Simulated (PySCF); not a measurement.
Input of a run (PBE0-D3(BJ)/def2-SVP geometry optimisation, gas phase (PySCF 2.14.0)), started from GFN2-xTB:
```
{"job": {"xc": "PBE0", "basis": "def2-SVP", "d3": "d3bj", "grid": 1, "kind": "geom"}, "charge": 0, "multiplicity": 2}
C      1.410070    -0.365380     0.506720
C      0.435520     0.679850    -0.067590
C     -0.785990     0.075700    -0.655460
N     -1.799100    -0.341480     0.216010
H      2.288360     0.121900     0.924780
H      1.730590    -1.048710    -0.275470
H      0.918980    -0.942110     1.286540
H      0.957890     1.258050    -0.834760
H      0.150920     1.363470     0.738200
H     -0.699340    -0.507390    -1.557730
H     -1.938270     0.287340     0.996490
H     -2.667220    -0.582590    -0.241530
```

Output (energies in Eh, forces in Eh/bohr):
```
step   0  E = -173.50091292  max force = 0.015274
step   1  E = -173.50205951  max force = 0.004883
step   2  E = -173.50114325  max force = 0.016206
step   3  E = -173.50202203  max force = 0.005228
step   4  E = -173.50220935  max force = 0.001845
step   5  E = -173.50228023  max force = 0.000663
step   6  E = -173.50234600  max force = 0.001678
step   7  E = -173.50238121  max force = 0.001428
step   8  E = -173.50240636  max force = 0.000562
step   9  E = -173.50241527  max force = 0.000241
optimisation converged
```

**Question.** Summarise the run.

**Answer.** The energy falls by 0.041 eV over 10 energy and gradient evaluations, the largest force component goes from 0.0153 to 2.4e-04 Eh/bohr, and the atoms move by 0.084 Å rms after alignment. The bond that changes most is C3–H10 (ends: carbon bonded to C, N and H; hydrogen on carbon), which lengthens by 0.018 Å. Bonds longer at the end by more than 0.005 Å: 7 of 11; shorter: 2. Among the angles that change most is H8–C2–H9, from 108.1° to 105.6°. Among the dihedrals that turn most is H9–C2–C3–N4, from -42° to -54°. The energy rose by more than 1e-6 Eh at step 2. The first step brought 76 % of the lowering.

**Question.** What are the final bond lengths?

**Answer.** C1–C2 1.533 Å, C2–C3 1.491 Å, C3–N4 1.394 Å, C1–H5 1.102 Å, C1–H6 1.101 Å, C1–H7 1.101 Å, C2–H8 1.103 Å, C2–H9 1.108 Å, C3–H10 1.096 Å, N4–H11 1.017 Å, N4–H12 1.014 Å. Numbering counts from 1 in the input's order; the species is `CC[CH]N` [radical].

The run used 96 basis functions and 68 SCF cycles in all.

Whether it is a minimum is left open (no frequencies). ⟨S²⟩ = 0.754 (exact for a doublet: 0.75).

One conformer stands for the species.

Time and hardware: the PBE0-D3(BJ)/def2-SVP geometry optimisation behind this (12 atoms in its input) took 39 s (wall time) on one thread (processor not recorded).
